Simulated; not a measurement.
**GeSe (Pnma, No. 62): cohesive energy by level of theory**

No measured value is used here.

| level (code) | value (eV/atom) | cell (Å³/atom) |
|---|---|---|
| LDA | ___ | 21.37 |
| PBE | 3.40 | 24.60 |
| PBEsol | 3.81 | 22.02 |
| PBE-D3(BJ) | 3.76 | 23.52 |
| HSE06 | 3.26 | 24.22 |

### Question
Complete the blanks.

### Answer

- LDA, value (eV/atom): 4.28

Free atoms are spin-polarised, in the lowest state found; at levels without +SOC their spin–orbit coupling is left out.  LDA: LDA has no dispersion term either, though it tends to give short spacings of layers, chains or molecules. PBE: for a layered or molecular solid the relaxed cell lies over 5 % above the published volume, where the minimum can be shallow. PBE, PBEsol, HSE06: the cell comes from a level without a dispersion term, which matters for the spacing of layers, chains or molecules. PBE-D3(BJ): the run warned that an interatomic distance lies near a switch of the dispersion term, which can move the cell. Each level is taken at its own relaxed cell. Cutoffs and k meshes differ between the levels. The program's density-functional and Hartree–Fock values are scalar-relativistic unless marked +SOC, with PAW data made under PBE.
